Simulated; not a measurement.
Input for the program: R-B97M-V/def2-TZVPPD on CHN (SMILES C#N) with ghost functions. Files ending in .json are basis or fitting sets from the Basis Set Exchange.

Input:
```yaml
crystal:
  periodic: [false, false, false]
  atoms:
    - {symbol: C, position_ang: [-0.26562231, -0.19289123, 3.32684580]}
    - {symbol: N, position_ang: [-0.29742533, 0.20144683, 4.40307887]}
    - {symbol: H, position_ang: [-0.23519837, -0.54737093, 2.31566867]}
basis:
  gaussian:
    orbitals: def2-TZVPPD.json
    ghost_atoms:
      - {symbol: C, position_ang: [-0.08324116, 0.48591725, -0.50535480]}
      - {symbol: F, position_ang: [-0.15483518, -0.67060525, 0.28178622]}
      - {symbol: H, position_ang: [0.83967750, 0.44876088, -1.08227253]}
      - {symbol: H, position_ang: [-0.94935309, 0.50293220, -1.16531418]}
      - {symbol: H, position_ang: [-0.08756066, 1.35383493, 0.15366398]}
hamiltonian:
  xc: {name: B97M-V}
scf: {lower_state_search: off}
```

Output:

```
WARN dft: RAYON_NUM_THREADS=1 ignored (pool sized by the plan → 1); use --threads N
Functional definition: B97M-V
these checks for a lower state are left out or cut short: stability, starts, cluster_reference, orbital_swaps, neighbouring_geometries, increment
integrals: 0.10 GiB planned
916 factors; their error is unknown
mean field: 0.91 GiB planned
mean field evaluation 1: about -2539.1768 eV, gradient 4.2e1 eV
mean field evaluation 2: about -2528.7323 eV, gradient 7.6e1 eV
mean field evaluation 4: about -2542.9323 eV, gradient 2.5e0 eV
mean field evaluation 8: about -2542.9416 eV, gradient 3.8e-2 eV
mean field evaluation 16: about -2542.9416 eV, gradient 8.9e-7 eV
mean field -2542.94159324 eV, -93.4513798840 hartree, gradient 9.1e-7 eV, S^2 0.000000; 0 other end points of the search recorded, 0 dependent functions left out
reference -2542.94163661 eV, -93.4513814776 hartree; 7, 7 occupied and 212, 212 virtual orbitals, 916 factors
Total energy: -2542.94163661 eV, -93.4513814776 hartree
Checks for a lower state left out: stability, starts, cluster_reference, orbital_swaps, neighbouring_geometries, increment
```

The calculation finished and met its thresholds.

Cost: around 5 core-seconds (rough).
